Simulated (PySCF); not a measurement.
## `CC=C=C=CC`: 4 charge schemes on one density

Species: C6H8.
Atom-mapped SMILES: `[CH3:1][CH:2]=[C:3]=[C:4]=[CH:5][CH3:6]` (hydrogens: H7, H8, H9 on C1; H10 on C2; H11 on C5; H12, H13, H14 on C6)

Cartesian coordinates in Å at the GFN2-xTB level; atoms count from 1:
```xyz
14
C6H8 angstrom
C     -3.0224   -0.2256    0.2183
C     -1.8266    0.6498    0.4150
C     -0.5877    0.2262    0.3414
C      0.5866   -0.2177    0.2642
C      1.8241   -0.6457    0.1919
C      3.0242    0.2231    0.3906
H     -2.7240   -1.2496    0.0077
H     -3.6273    0.1458   -0.6101
H     -3.6457   -0.2145    1.1132
H     -2.0257    1.6929    0.6303
H      2.0182   -1.6898   -0.0234
H      3.6531    0.2041   -0.5007
H      2.7310    1.2496    0.5958
H      3.6217   -0.1491    1.2236
```

Density: PBE0/pcSseg-1 (PySCF); schemes: Mulliken, IAO, Hirshfeld and ESP-fitted. Geometry: GFN2-xTB; no solvent, vibrations or thermal averaging.

Problem. Tabulate the Mulliken, IAO, Hirshfeld and ESP-fitted charges.

Solution. In e:

```csv
atom,environment,Mulliken,IAO,Hirshfeld,ESP-fitted
C1,methyl carbon,-0.219,-0.418,-0.111,-0.297
C2,outer carbon of cumulated double bonds,-0.319,-0.156,-0.036,-0.021
C3,central carbon of cumulated double bonds,+0.032,-0.049,-0.048,-0.104
C4,central carbon of cumulated double bonds,+0.034,-0.050,-0.048,-0.149
C5,outer carbon of cumulated double bonds,-0.320,-0.155,-0.036,+0.020
C6,methyl carbon,-0.219,-0.418,-0.111,-0.349
H7,methyl hydrogen,+0.122,+0.155,+0.046,+0.119
H8,methyl hydrogen,+0.129,+0.153,+0.049,+0.101
H9,methyl hydrogen,+0.129,+0.154,+0.048,+0.101
H10,hydrogen on C2,+0.126,+0.161,+0.052,+0.114
H11,hydrogen on C5,+0.126,+0.161,+0.052,+0.108
H12,methyl hydrogen,+0.129,+0.153,+0.049,+0.112
H13,methyl hydrogen,+0.122,+0.155,+0.046,+0.134
H14,methyl hydrogen,+0.129,+0.154,+0.049,+0.112
```

Mean size of the charges over all atoms: IAO 0.178 e, Mulliken 0.154 e, ESP-fitted 0.132 e, Hirshfeld 0.056 e. Each set sums to the total charge, 0, to within 0.001 e. The ESP scheme fits charges at the nuclei, held to the total charge, to the electrostatic potential on points at 1.4 to 2.0 times the van der Waals radii.

Lowest charge. The schemes don't all agree: Mulliken C5 (-0.320); IAO C1 and C6 (-0.418); Hirshfeld C1 and C6 (-0.111); ESP-fitted C6 (-0.349).

Highest charge. The schemes don't all agree: Mulliken H8, H9, H12 and H14 (+0.129); IAO H10 and H11 (+0.161); Hirshfeld H10 and H11 (+0.052); ESP-fitted H13 (+0.134).

Problem. How closely do the schemes follow one another over all atoms?

Solution. Correlation coefficient and root-mean-square difference: IAO with Hirshfeld 0.97, 0.148 e; Hirshfeld with ESP-fitted 0.96, 0.100 e; IAO with ESP-fitted 0.93, 0.083 e; Mulliken with IAO 0.86, 0.105 e; Mulliken with Hirshfeld 0.80, 0.132 e; Mulliken with ESP-fitted 0.64, 0.142 e.

Problem. How many electrons does the ESP-fitted scheme count on C3?

Solution. Z − q = 6 − (-0.104) = 6.104.

Problem. Sum the charges by element.

Solution. 
```
element  atoms  Mulliken     IAO  Hirshfeld  ESP-fitted
      C      6    -1.011  -1.246     -0.391      -0.901
      H      8    +1.011  +1.246     +0.391      +0.901
```

The run behind these numbers computed NMR shieldings as well. On one thread, Arm Neoverse V1 (aarch64), no GPU, on a shared host, this took 19 s (grids of density and orbitals included) and 0.69 GiB of memory at its peak.
